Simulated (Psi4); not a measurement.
# C2H6O2 (ethylene glycol): PBE0/6-31G(d) (spherical functions)

Aim: the energy change on altering one bond length of C2H6O2 (ethylene glycol) at PBE0/6-31G* (spherical functions), from 2 runs. 

Program for the calculation: Psi4 1.11.

1 further run of the same task is left out (it didn't finish).

## Step 1: The system as given

The species is C2H6O2 (10 atoms), meant as a singlet with charge 0. SMILES: `OCCO`. The shape is that of a PBE0-D4/def2-TZVP optimisation. This is a higher conformer, about 11 kJ/mol above the lowest found by a separate search.

Bond lengths: O1–C2 1.411 Å, C2–C3 1.514 Å, C3–O4 1.410 Å, O1–H5 0.959 Å, C2–H6 1.098 Å, C2–H7 1.101 Å, C3–H8 1.098 Å, C3–H9 1.092 Å, O4–H10 0.960 Å. Some angles: O1–C2–C3 107.6°, C2–C3–O4 111.8°, O1–C2–H6 112.0°, O1–C2–H7 111.2°, C3–C2–H6 109.0°, C3–C2–H7 109.3°, C2–O1–H5 108.9°, C2–C3–H8 109.3°, C2–C3–H9 109.4°, O4–C3–H8 112.0°.

## Step 2: A single-point energy at PBE0/6-31G(d) (spherical functions)

Input file job.json:

```json
{
 "schema_name": "qcschema_input",
 "schema_version": 1,
 "molecule": {
  "schema_name": "qcschema_molecule",
  "schema_version": 2,
  "symbols": ["O", "C", "C", "O", "H", "H", "H", "H", "H", "H"],
  "geometry": [-3.27300565, 0.10355699, -0.44049516, -0.71960771, 0.86322689, -0.53176893, 0.80370052, -1.03670375, 0.97037436, 3.39659374, -0.42443249, 0.99853128, -4.28722166, 1.35739028, -1.26725034, -0.44030619, 2.74917357, 0.28572659, -0.01851932, 0.91198183, -2.49103698, 0.46109317, -2.93965796, 0.21958618, 0.17215405, -1.02215286, 2.9345557, 4.06234425, -0.65913647, -0.67312045],
  "molecular_charge": 0,
  "molecular_multiplicity": 1,
  "fix_symmetry": "c1"
 },
 "driver": "energy",
 "model": {
  "method": "pbe0",
  "basis": "6-31G*"
 },
 "keywords": {
  "puream": true,
  "e_convergence": 1e-09,
  "d_convergence": 1e-08,
  "scf_type": "pk",
  "dft_radial_points": 99,
  "dft_spherical_points": 590,
  "scf_properties": ["QUADRUPOLE", "DIPOLE", "LOWDIN_CHARGES"]
 }
}
```

Launch:

```
psi4 --qcschema job.json -n 1 --memory 1600MB
```

stdout:

```text
Psi4 1.11 release

   => Loading Basis Set <=

    Name: 6-31G*
    Role: ORBITAL
    Keyword: BASIS

         ---------------------------------------------------------
                                   SCF
                              RKS Reference
                        1 Threads,   1525 MiB Core
         ---------------------------------------------------------

  ==> Geometry <==

    Molecular point group: c1
    Full point group: C1

    Geometry (in Bohr), charge = 0, multiplicity = 1:

       Center              X                  Y                   Z               Mass
    ------------   -----------------  -----------------  -----------------  -----------------
         O           -3.320317005891     0.213385208004    -0.653106247289    15.994914619570
         C           -0.766919065891     0.973055108004    -0.744380017289    12.000000000000
         C            0.756389164109    -0.926875531996     0.757763272711    12.000000000000
         O            3.349282384109    -0.314604271996     0.785920192711    15.994914619570
         H           -4.334533015891     1.467218498004    -1.479861427289     1.007825032230
         H           -0.487617545891     2.859001788004     0.073115502711     1.007825032230
         H           -0.065830675891     1.021810048004    -2.703648067289     1.007825032230
         H            0.413781814109    -2.829829741996     0.006975092711     1.007825032230
         H            0.124842694109    -0.912324641996     2.721944612711     1.007825032230
         H            4.015032894109    -0.549308251996    -0.885731537289     1.007825032230

  Running in c1 symmetry.

  Rotational constants: A =      1.00964  B =      0.13316  C =      0.12428 [cm^-1]
  Rotational constants: A =  30268.28120  B =   3992.14214  C =   3725.95075 [MHz]
  Nuclear repulsion =  130.713669457143794

  Charge       = 0
  Multiplicity = 1
  Electrons    = 34
  Nalpha       = 17
  Nbeta        = 17

  ==> Algorithm <==

  SCF Algorithm Type is PK.
  DIIS enabled.
  MOM disabled.
  Fractional occupation disabled.
  Guess Type is SAD.
  Energy threshold   = 1.00e-09
  Density threshold  = 1.00e-08
  Integral threshold = 1.00e-12

  ==> Primary Basis <==

  Basis Set: 6-31G*
    Blend: 6-31G*
    Number of shells: 36
    Number of basis functions: 68
    Number of Cartesian functions: 72
    Spherical Harmonics?: true
    Max angular momentum: 2

  ==> DFT Potential <==

   => LibXC <=

    Version 7.1.2

   => Composite Functional: PBE0 <=

    PBE0 Hyb-GGA Exchange-Correlation Functional

    Deriv               =              1
    GGA                 =           TRUE
    Meta                =          FALSE

    Exchange Hybrid     =           TRUE
    MP2 Hybrid          =          FALSE

   => Exchange Functionals <=

    0.7500   Perdew, Burke & Ernzerhof

   => Exact (HF) Exchange <=

    0.2500               HF

   => Correlation Functionals <=

    1.0000   Perdew, Burke & Ernzerhof

   => LibXC Density Thresholds  <==

    XC_HYB_GGA_XC_PBEH:  1.00E-15

   => Molecular Quadrature <=

    Radial Scheme          =       TREUTLER
    Pruning Scheme         =           NONE
    Nuclear Scheme         =       TREUTLER

    Blocking Scheme        =         OCTREE
    BS radius alpha        =              1
    Pruning alpha          =              1
    Radial Points          =             99
    Spherical Points       =            590
    Total Points           =         548664
    Total Blocks           =           3923
    Max Points             =            256
    Max Functions          =             67
    Weights Tolerance      =       1.00E-15

  ==> Integral Setup <==

  Using in-core PK algorithm.
   Calculation information:
      Number of atoms:                  10
      Number of AO shells:              36
      Number of primitives:             84
      Number of atomic orbitals:        72
      Number of basis functions:        68

      Integral cutoff                 1.00e-12
      Number of threads:                 1

  Performing in-core PK
  Using 5506062 doubles for integral storage.
  We computed 211458 shell quartets total.
  Whereas there are 222111 unique shell quartets.

  ==> DiskJK: Disk-Based J/K Matrices <==

    J tasked:                  Yes
    K tasked:                  Yes
    wK tasked:                  No
    Memory [MiB]:              183
    Schwarz Cutoff:          1E-12

  Cached 100.0% of DFT collocation blocks in 0.939 [GiB].

  Minimum eigenvalue in the overlap matrix is 5.5221066804E-03.
  Reciprocal condition number of the overlap matrix is 1.1147534194E-03.
    Using symmetric orthogonalization.

  ==> Pre-Iterations <==

  SCF Guess: Superposition of Atomic Densities via on-the-fly atomic UHF (no occupation information).

   -------------------------
    Irrep   Nso     Nmo
   -------------------------
     A         68      68
   -------------------------
    Total      68      68
   -------------------------

  ==> Iterations <==

                        Total Energy        Delta E     RMS |[F,P]|

   @RKS iter SAD:  -229.44990987705660   -2.29450e+02   0.00000e+00
   @RKS iter   1:  -229.75593771848423   -3.06028e-01   1.03790e-02 DIIS/ADIIS
   @RKS iter   2:  -229.68794518892338    6.79925e-02   1.23879e-02 DIIS/ADIIS
   @RKS iter   3:  -229.97283641330844   -2.84891e-01   9.81337e-04 DIIS/ADIIS
   @RKS iter   4:  -229.97442908347259   -1.59267e-03   4.01806e-04 DIIS/ADIIS
   @RKS iter   5:  -229.97474857470885   -3.19491e-04   3.70836e-05 DIIS
   @RKS iter   6:  -229.97475125157297   -2.67686e-06   3.85054e-06 DIIS
   @RKS iter   7:  -229.97475127824401   -2.66710e-08   1.39220e-06 DIIS
   @RKS iter   8:  -229.97475128133394   -3.08992e-09   5.77511e-07 DIIS
   @RKS iter   9:  -229.97475128190450   -5.70566e-10   9.22476e-08 DIIS
   @RKS iter  10:  -229.97475128191940   -1.48930e-11   3.19205e-08 DIIS
   @RKS iter  11:  -229.97475128192133   -1.93268e-12   4.36823e-09 DIIS
  Energy and wave function converged.

  ==> Post-Iterations <==

   Electrons on quadrature grid:
      Ntotal   =   34.0000006965 ; deviation = 6.965e-07

    Orbital Energies [Eh]
    ---------------------

    Doubly Occupied:

       1A    -19.214608     2A    -19.212679     3A    -10.267414
       4A    -10.262907     5A     -1.055412     6A     -1.043695
       7A     -0.756531     8A     -0.635430     9A     -0.543766
      10A     -0.511522    11A     -0.471752    12A     -0.441071
      13A     -0.408169    14A     -0.358150    15A     -0.334701
      16A     -0.281924    17A     -0.279141

    Virtual:

      18A      0.079462    19A      0.094447    20A      0.153872
      21A      0.168543    22A      0.173684    23A      0.216872
      24A      0.219881    25A      0.261389    26A      0.278203
      27A      0.545332    28A      0.591147    29A      0.596689
      30A      0.606495    31A      0.682046    32A      0.735849
      33A      0.821320    34A      0.826351    35A      0.871865
      36A      0.891738    37A      0.908744    38A      0.931698
      39A      0.985234    40A      1.009373    41A      1.013328
      42A      1.058559    43A      1.092058    44A      1.160709
      45A      1.253651    46A      1.392191    47A      1.465625
      48A      1.493809    49A      1.636954    50A      1.664657
      51A      1.724969    52A      1.737791    53A      1.834412
      54A      1.854164    55A      1.971972    56A      2.030856
      57A      2.082926    58A      2.099453    59A      2.179655
      60A      2.288592    61A      2.337511    62A      2.442288
      63A      2.482472    64A      2.502819    65A      2.583179
      66A      2.638084    67A      2.886672    68A      2.903767

    Final Occupation by Irrep:
              A
    DOCC [    17 ]
    NA   [    17 ]
    NB   [    17 ]

  @RKS Final Energy:  -229.97475128192133

   => Energetics <=

    Nuclear Repulsion Energy =            130.7136694571437943
    One-Electron Energy =                -572.9315570607825521
    Two-Electron Energy =                 235.0727920978758618
    DFT Exchange-Correlation Energy =     -22.8296557761584324
    Empirical Dispersion Energy =           0.0000000000000000
    VV10 Nonlocal Energy =                  0.0000000000000000
    Total Energy =                       -229.9747512819213284

Computation Completed

Properties will be evaluated at   0.000000,   0.000000,   0.000000 [a0]

Properties computed using the SCF density matrix

 Multipole Moments:

 ------------------------------------------------------------------------------------
     Multipole            Electronic (a.u.)      Nuclear  (a.u.)        Total (a.u.)
 ------------------------------------------------------------------------------------

 L = 1.  Multiply by 2.5417464519 to convert [e a0] to [Debye]
 Dipole X            :          0.0063950           -0.1657802           -0.1593853
 Dipole Y            :         -0.1606708            0.5238926            0.3632219
 Dipole Z            :          0.3101927           -1.1243947           -0.8142020
 Magnitude           :                                                    0.9056814

 L = 2.  Multiply by 1.3450342976 to convert [e a0^2] to [Debye ang]
 Quadrupole XX       :       -238.8201822          220.2368878          -18.5832944
 Quadrupole XY       :         31.3232126          -34.0930321           -2.7698195
 Quadrupole XZ       :        -50.1432147           48.6138650           -1.5293497
 Quadrupole YY       :        -49.9693887           32.5044090          -17.4649797
 Quadrupole YZ       :         17.7491071          -18.3943399           -0.6452328
 Quadrupole ZZ       :        -50.2888465           32.8221874          -17.4666591
 Traceless XX        :       -125.7940431          125.0490598           -0.7449833
 Traceless YY        :         63.0567504          -62.6834190            0.3733314
 Traceless ZZ        :         62.7372927          -62.3656407            0.3716519

 ------------------------------------------------------------------------------------
  Lowdin Charges: (a.u.)
   Center  Symbol    Alpha    Beta     Spin     Total
       1     O     4.21077  4.21077  0.00000 -0.42155
       2     C     3.07234  3.07234  0.00000 -0.14468
       3     C     3.06730  3.06730  0.00000 -0.13460
       4     O     4.20651  4.20651  0.00000 -0.41303
       5     H     0.33932  0.33932  0.00000  0.32137
       6     H     0.44156  0.44156  0.00000  0.11689
       7     H     0.44873  0.44873  0.00000  0.10253
       8     H     0.44099  0.44099  0.00000  0.11802
       9     H     0.43077  0.43077  0.00000  0.13847
      10     H     0.34172  0.34172  0.00000  0.31657

  Total alpha = 17.00000, Total beta = 17.00000, Total charge =  0.00000

	total time  =         13 seconds =       0.22 minutes

    Psi4 run time: 0:00:12.95
```

The result, in JSON:

```text
{
 "driver": "energy",
 "model": {
  "method": "pbe0",
  "basis": "6-31G*"
 },
 "success": true,
 "return_result": -229.97475128192133,
 "properties": {
  "calcinfo_nbasis": 68,
  "calcinfo_nmo": 68,
  "calcinfo_nalpha": 17,
  "calcinfo_nbeta": 17,
  "calcinfo_natom": 10,
  "nuclear_repulsion_energy": 130.7136694571438,
  "return_energy": -229.97475128192133,
  "scf_one_electron_energy": -572.9315570607826,
  "scf_two_electron_energy": 235.07279209787586,
  "scf_xc_energy": -22.829655776158432,
  "scf_dipole_moment": [-0.15938525763977118, 0.36322185912600014, -0.8142020273463448],
  "scf_total_energy": -229.97475128192133,
  "scf_iterations": 11
 }
}
```

It took 14 s on 1 thread of Intel Xeon Platinum 8488C (Sapphire Rapids), shared host; peak memory 1.3 GiB.

[end of part 1 of 2]
